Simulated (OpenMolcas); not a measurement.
# One shape, several levels: BCl2 (SMILES Cl[B]Cl)

Wanted: a comparison of 6 runs (UHF/STO-3G, U-r2SCAN/STO-3G, UM06-2X/STO-3G, UPBE/STO-3G, UPBE0/STO-3G, USVWN5/STO-3G) of BCl2. 

Program for the calculation: OpenMolcas 26.06.

### 1 The molecule

BCl2: 3 atoms, total charge 0, spin state doublet. As SMILES, `Cl[B]Cl`. The Cl1–B2 distance was set to 2.579 Å, away from the relaxed value.

Bond lengths: B2–Cl3 1.720 Å. A long bond or contact: Cl1–B2 2.579 Å.

### 2 A single-point energy at UHF/STO-3G (run 1)

Input file input.xyz:

```xyz
3

Cl     0.789217    -2.263280     0.173456
B     -0.463900    -0.050300    -0.256900
Cl     0.081500     1.511100     0.213700
```

Input file job.input:

```
&GATEWAY
BasLib = $CurrDir
Coord = input.xyz
Basis = STO-3G
Group = NoSym
&SEWARD
&SCF
UHF
Spin = 2
Thresholds = 1e-10 1e-07 1e-07 1e-05
PrOrbitals = 1 1
```

The basis set STO-3G is read from a file made from the Basis Set Exchange's data (not shown).

On the command line:

```bash
$ export MOLCAS_MEM=1860
$ pymolcas job.input > job.log
```

Standard output:

```text
--- Start Module: gateway ---
[...]
--- Stop Module: gateway /rc=_RC_ALL_IS_WELL_ ---
--- Start Module: seward ---
[...]
      Basis functions           23
--- Stop Module: seward /rc=_RC_ALL_IS_WELL_ ---
--- Start Module: scf ---
[...]
       Convergence after  21 Iterations
[...]
::    Total SCF energy                               -933.4213976562
[...]
      Total spin, S                                     0.6214792812
[...]
      Total electronic charge=   39.000000
      Total            charge=   -0.000000
[...]
      Dipole Moment (debye):
      Origin of the operator (angstrom)=    0.3131   -0.3318    0.1323
                   X= -1.2389E+00               Y=  1.2420E+00               Z= -5.3162E-01           Total=  1.8331E+00
      Quadrupole Moment (debye*angstrom):
[...]
--- Stop Module: scf /rc=_RC_ALL_IS_WELL_ ---
[...]
```

It took 1.6 s on 1 thread of Arm Neoverse V2, shared host; peak memory 0.37 GiB.

### 3 A single-point energy at U-r2SCAN/STO-3G (run 2)

input.xyz is that of step 2.

Input file job.input:

```
* BCl2 Kohn-Sham DFT

&GATEWAY
 BasLib = $CurrDir
 Coord = input.xyz
 Basis = STO-3G
 Group = NoSym

&SEWARD
 GridInput
 Grid=UltraFine
 End of Grid

&SCF
 UHF
 Spin = 2
 KSDFT = 2
 1.0 MGGA_X_R2SCAN
 1.0 MGGA_C_R2SCAN
 Thresholds = 1e-10 1e-07 1e-07 1e-05
 PrOrbitals = 1 1
```

The basis set STO-3G is read from a file made from the Basis Set Exchange's data (not shown).

On the command line:

```bash
$ export MOLCAS_MEM=1860
$ pymolcas job.input > job.log
```

Standard output:

```text
--- Start Module: gateway ---
[...]
--- Stop Module: gateway /rc=_RC_ALL_IS_WELL_ ---
--- Start Module: seward ---
[...]
      Basis functions           23
--- Stop Module: seward /rc=_RC_ALL_IS_WELL_ ---
--- Start Module: scf ---
[...]
       Convergence after  16 Iterations
[...]
::    Total KS-DFT energy                            -934.7726427999
[...]
      Total spin, S                                     0.5148358875
[...]
      Total electronic charge=   39.000000
      Total            charge=   -0.000000
[...]
      Dipole Moment (debye):
      Origin of the operator (angstrom)=    0.3131   -0.3318    0.1323
                   X= -1.6445E+00               Y=  3.0544E+00               Z= -5.4791E-01           Total=  3.5119E+00
      Quadrupole Moment (debye*angstrom):
[...]
--- Stop Module: scf /rc=_RC_ALL_IS_WELL_ ---
[...]
```

It took 5.7 s on 1 thread of Arm Neoverse V2, shared host; peak memory 0.37 GiB.

Runs 3 to 5 aren't shown in full; the table further down has their settings and results.

### 4 A single-point energy at USVWN5/STO-3G (run 6)

input.xyz is that of step 3.

Input file job.input:

```
>>> EXPORT MOLCAS_PRINT=2

&GATEWAY
 BasLib = $CurrDir
 Coord = input.xyz
 Basis = STO-3G
 Group = NoSym

&SEWARD
 GridInput
 Grid=UltraFine
 End of Grid

&SCF
 UHF
 Spin = 2
 KSDFT = SVWN5
 Thresholds = 1e-10 1e-07 1e-07 1e-05
 PrOrbitals = 1 1
```

The basis set STO-3G is read from a file made from the Basis Set Exchange's data (not shown).

On the command line:

```bash
$ export MOLCAS_MEM=1860
$ pymolcas job.input > job.log
```

Standard output:

```text
--- Start Module: gateway ---
[...]
--- Stop Module: gateway /rc=_RC_ALL_IS_WELL_ ---
--- Start Module: seward ---
[...]
      Basis functions           23
--- Stop Module: seward /rc=_RC_ALL_IS_WELL_ ---
--- Start Module: scf ---
[...]
       Convergence after  16 Iterations
[...]
::    Total KS-DFT energy                            -931.4569902081
[...]
      Total spin, S                                     0.5038855265
[...]
      Total electronic charge=   39.000000
      Total            charge=   -0.000000
[...]
      Dipole Moment (debye):
      Origin of the operator (angstrom)=    0.3131   -0.3318    0.1323
                   X= -1.4214E+00               Y=  3.0334E+00               Z= -4.2942E-01           Total=  3.3774E+00
      Quadrupole Moment (debye*angstrom):
[...]
--- Stop Module: scf /rc=_RC_ALL_IS_WELL_ ---
[...]
```

It took 3.6 s on 1 thread of Arm Neoverse V2, shared host; peak memory 0.37 GiB.

### 5 Overview of the runs

```csv
run,level,integration grid,energy (Eh),dipole moment (D),HOMO energy (eV),LUMO energy (eV),wall time
1,UHF/STO-3G,–,-933.421398,1.83,-9.44,2.40,1.6 s
2,U-r2SCAN/STO-3G,UltraFine,-934.772643,3.51,-4.39,-2.70,5.7 s
3,UM06-2X/STO-3G,UltraFine,-934.829135,3.41,-7.00,-1.21,6.3 s
4,UPBE/STO-3G,UltraFine,-934.355800,3.34,-4.14,-2.95,4.2 s
5,UPBE0/STO-3G,UltraFine,-934.493148,3.37,-5.71,-2.09,4.2 s
6,USVWN5/STO-3G,UltraFine,-931.456990,3.38,-4.11,-3.05,3.6 s
```

### 6 What came out

| quantity | value |
| --- | --- |
| run 6: total energy | -931.45699 Eh |
| run 6: dipole moment | 3.38 D |
| run 6: HOMO energy (highest over α and β) | -4.11 eV |
| run 6: LUMO energy (lowest over α and β) | -3.05 eV |
| run 6: ⟨S²⟩ | 0.758 |

The dipole moment runs from 1.83 D (UHF/STO-3G) to 3.51 D (U-r2SCAN/STO-3G). Totals of different functionals can't be ranked against each other. In runs 1, 2, 3, 4, 5, 6 the basis is minimal, so dipoles, gaps and forces are rough. Spin contamination of the reference: run 1 ⟨S²⟩ = 1.01. All runs together took 26 s, the longest 6.3 s.
